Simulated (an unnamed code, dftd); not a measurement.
Species: BCl$_{2}$, charge 0, doublet. BCl2 (SMILES Cl[B]Cl, doublet).
B3LYP-D3(BJ)/def2-TZVP minimum from the unnamed code:
```xyz
3

B     -0.0053     0.6863    -0.0382
Cl     1.5376    -0.0889     0.0100
Cl    -1.5361    -0.1130     0.0012
```
Charge 0, spin multiplicity 2.

Wanted: enthalpy of formation at 298 K (by atomisation, with harmonic B3LYP-D3(BJ) thermal terms and the atoms' measured values of the G2/97 table; no spin-orbit terms), in kcal/mol. Open shells are spin-unrestricted; no spin-orbit coupling. Correlated methods leave the cores frozen. Rows without X2C or -DK are non-relativistic. CBS(X,Y): correlation extrapolated as X^-3, Hartree-Fock from the larger set (Q,5: extrapolated as (X+1)exp(-9√X)). A bracket is a step between two methods taken in the basis named. Functionals run without relativity, which enters their misses. Double hybrids freeze cores in their MP2 part. '+ core + X2C': CCSD(T) terms for core correlation (cc-pwCVTZ, 1s frozen past Ne) and scalar relativity (cc-pVTZ-DK). For partners of very few electrons the exact lower level stands in for a higher one.

| level | program | enthalpy of formation at 298 K (kcal/mol) | difference against the last row |
|---|---|---|---|
| HF/CBS(cc-pV(Q+d)Z,cc-pV(5+d)Z) | unnamed code | 39.9 | 48.1 |
| CAM-B3LYP/def2-TZVPD | unnamed code | -5.3 | 2.9 |
| B2GP-PLYP-D4/def2-TZVPD | unnamed code + dftd4 | -7.3 | 0.9 |
| CCSD(T)/CBS(cc-pV(T+d)Z,cc-pV(Q+d)Z) | unnamed code | -6.7 | 1.5 |
| CCSDT(Q)/cc-pV(D+d)Z | unnamed code | 10.1 | 18.3 |
| CCSDT(Q)/cc-pV(T+d)Z | unnamed code | 1.1 | 9.3 |
| CCSD(T)/CBS(cc-pV(Q+d)Z,cc-pV(5+d)Z) + [CCSDT(Q) - CCSD(T)]/cc-pV(D+d)Z + core + X2C | unnamed code | -8.4 | -0.2 |
| CCSD(T)/CBS(cc-pV(Q+d)Z,cc-pV(5+d)Z) + [CCSDT(Q) - CCSD(T)]/cc-pV(T+d)Z + core + X2C | unnamed code | -8.2 | 0.0 |
